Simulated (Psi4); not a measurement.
**SiF2 (SMILES F[Si]F): MP3/def2-TZVP**

What is the vertical singlet–triplet gap of SiF2 at MP3/def2-TZVP? 

Program for the calculation: Psi4 1.11.

## 1. The structure to begin with

SiF2: 3 atoms, total charge 0, spin state singlet. SMILES: `F[Si]F`. The shape is that of a PBE0-D4/def2-TZVP optimisation.

Bond lengths: F1–Si2 1.602 Å, Si2–F3 1.602 Å. Angles: F1–Si2–F3 100.6°.

## 2. The energy at MP3/def2-TZVP

File calc.dat:

```
memory 1.6 GB

molecule m {
  0 1
  F      0.31426145     2.35611053     0.43350317
  Si    -1.12419807    -0.08768329    -0.62379859
  F      0.80993662    -2.26842724     0.19029542
  units bohr
  symmetry c1
  no_reorient
  no_com
}

set basis def2-TZVP
set puream true
set e_convergence 1e-09
set d_convergence 1e-08
set scf_type pk
set num_frozen_docc 7
set mp_type conv

result = energy('mp3')
```

On the command line:

```sh
$ psi4 -n 1 calc.dat calc.out
```

calc.out:

```text
[...]
  Running in c1 symmetry.
[...]
  Nuclear repulsion =  100.658413757844158
[...]
  Multiplicity = 1
[...]
  Nalpha       = 16
  Nbeta        = 16
[...]
    Number of basis functions: 99
[...]
   @RHF iter   1:  -487.95106988593261   -9.03842e-01   4.41726e-03 ADIIS/DIIS
[...]
   @RHF iter  10:  -488.01093543459012   -2.38742e-12   2.85081e-09 DIIS
[...]
    Orbital Energies [Eh]
    ---------------------
    Doubly Occupied:
       1A    -68.863533     2A    -26.303361     3A    -26.303350
       4A     -6.203546     5A     -4.306356     6A     -4.305489
       7A     -4.304893     8A     -1.614821     9A     -1.592393
      10A     -0.795255    11A     -0.725333    12A     -0.700690
      13A     -0.687309    14A     -0.658498    15A     -0.646352
      16A     -0.405047
[...]
  @RHF Final Energy:  -488.01093543459012
   => Energetics <=
    Nuclear Repulsion Energy =            100.6584137578441585
    One-Electron Energy =                -880.5062460138274218
    Two-Electron Energy =                 291.8368968213931112
    Total Energy =                       -488.0109354345901238
[...]
 Multipole Moments:
 ------------------------------------------------------------------------------------
     Multipole            Electronic (a.u.)      Nuclear  (a.u.)        Total (a.u.)
 ------------------------------------------------------------------------------------
 L = 1.  Multiply by 2.5417464519 to convert [e a0] to [Debye]
 Dipole X            :          5.2056776           -5.6209903           -0.4153127
 Dipole Y            :          0.4060376           -0.4384165           -0.0323788
 Dipole Z            :          2.8885445           -3.1189930           -0.2304485
 Magnitude           :                                                    0.4760667
[...]
	SCS-MP2 Total Energy (a.u.)        :  -488.59303807257044
	SOS-MP2 Total Energy (a.u.)        :  -488.58619878529527
[...]
	SOS-PI-MP2 Total Energy (a.u.)     :  -488.63044981227256
[...]
	MP2 Total Energy (a.u.)            :  -488.60671664712095
[...]
	SCS-MP3 Total Energy (a.u.)        :  -488.59300214820905
[...]
	MP3 Total Energy (a.u.)            :  -488.60657294967547
[...]
```

Wall time 14 s (1 thread of Intel Xeon 6975P-C (Granite Rapids), shared host); peak memory 0.91 GiB.

## 3. The triplet

File job.py:

```python
import psi4

psi4.set_memory('1600 MB')
psi4.set_num_threads(1)
psi4.core.set_output_file('run.log', False)

molecule = psi4.geometry("""
0 3
F
Si 1 1.601509
F 2 1.601517 1 100.60967
symmetry c1
""")

psi4.set_options({
    'reference': 'uhf',
    'puream': True,
    'e_convergence': 1e-09,
    'd_convergence': 1e-08,
    'scf_type': 'pk',
    'num_frozen_docc': 7,
    'maxiter': 100,
    'mp_type': 'conv',
})

e = psi4.energy('mp3/def2-TZVP')
print(f'mp3/def2-TZVP energy: {e:.10f} Eh')
```

On the command line:

```sh
$ python job.py
```

run.log:

```text
[...]
  Running in c1 symmetry.
[...]
  Nuclear repulsion =  100.658423604419227
[...]
  Multiplicity = 3
[...]
  Nalpha       = 17
  Nbeta        = 15
[...]
    Number of basis functions: 99
[...]
   @UHF iter   1:  -487.84193340539326   -7.94705e-01   4.56914e-03 DIIS/ADIIS
[...]
   @UHF iter  13:  -487.92622998971649   -9.09495e-13   5.41474e-09 DIIS
[...]
   @S^2 Observed:                2.002475861E+00
[...]
    Orbital Energies [Eh]
    ---------------------
    Alpha Occupied:
       1A    -68.889843     2A    -26.306974     3A    -26.306965
       4A     -6.231814     5A     -4.344712     6A     -4.337800
       7A     -4.332962     8A     -1.621502     9A     -1.599365
      10A     -0.813596    11A     -0.731053    12A     -0.708396
      13A     -0.707312    14A     -0.678921    15A     -0.648369
      16A     -0.528667    17A     -0.311416
    Alpha Virtual:
      18A      0.088754    19A      0.123024    20A      0.244124
      21A      0.251726    22A      0.313177    23A      0.314034
      24A      0.369565    25A      0.377890    26A      0.474015
[...]
  @UHF Final Energy:  -487.92622998971649
   => Energetics <=
    Nuclear Repulsion Energy =            100.6584236044192266
    One-Electron Energy =                -880.1258202527750427
    Two-Electron Energy =                 291.5411666586393267
    Total Energy =                       -487.9262299897164894
  UHF NO Occupations:
  HONO-2 :   15  A 1.9994559
  HONO-1 :   16  A 1.0000000
[...]
 Multipole Moments:
 ------------------------------------------------------------------------------------
     Multipole            Electronic (a.u.)      Nuclear  (a.u.)        Total (a.u.)
 ------------------------------------------------------------------------------------
 L = 1.  Multiply by 2.5417464519 to convert [e a0] to [Debye]
 Dipole X            :         -0.0570403           -0.6396012           -0.6966415
 Dipole Y            :         -0.0473328           -0.5309127           -0.5782455
 Dipole Z            :          0.0000000            0.0000000            0.0000000
 Magnitude           :                                                    0.9053603
[...]
	SCS-MP2 Total Energy (a.u.)        :  -488.47308725497345
	SOS-MP2 Total Energy (a.u.)        :  -488.46344633193786
[...]
	SOS-PI-MP2 Total Energy (a.u.)     :  -488.50477066595488
[...]
	MP2 Total Energy (a.u.)            :  -488.49236910104469
[...]
	SCS-MP3 Total Energy (a.u.)        :  -488.47213305559131
[...]
	MP3 Total Energy (a.u.)            :  -488.48855230351620
[...]
```

On the terminal:

```text
mp3/def2-TZVP energy: -488.4885523035 Eh
```

Run time: 23 s. Hardware: 1 thread of Intel Xeon 6975P-C (Granite Rapids), shared host; peak memory 0.98 GiB.

## 4. Results

At MP3/def2-TZVP, 7 core orbitals frozen:

```
                                                           quantity          value
                                              singlet: total energy  -488.60657 Eh
                       singlet: HOMO energy (Hartree–Fock orbitals)      -11.02 eV
                       singlet: LUMO energy (Hartree–Fock orbitals)        0.96 eV
                     singlet: HOMO–LUMO gap (Hartree–Fock orbitals)       11.98 eV
               singlet: correlation energy (7 core orbitals frozen)     -595.6 mEh
                                              triplet: total energy  -488.48855 Eh
triplet: HOMO energy (Hartree–Fock orbitals) (highest over α and β)       -8.47 eV
 triplet: LUMO energy (Hartree–Fock orbitals) (lowest over α and β)       -0.80 eV
               triplet: correlation energy (7 core orbitals frozen)     -562.3 mEh
                         triplet: ⟨S²⟩ of the reference determinant          2.002
                   vertical energy of the triplet above the singlet       3.212 eV
```

What this shows: At this shape the triplet lies 3.21 eV (74 kcal/mol) above the singlet.
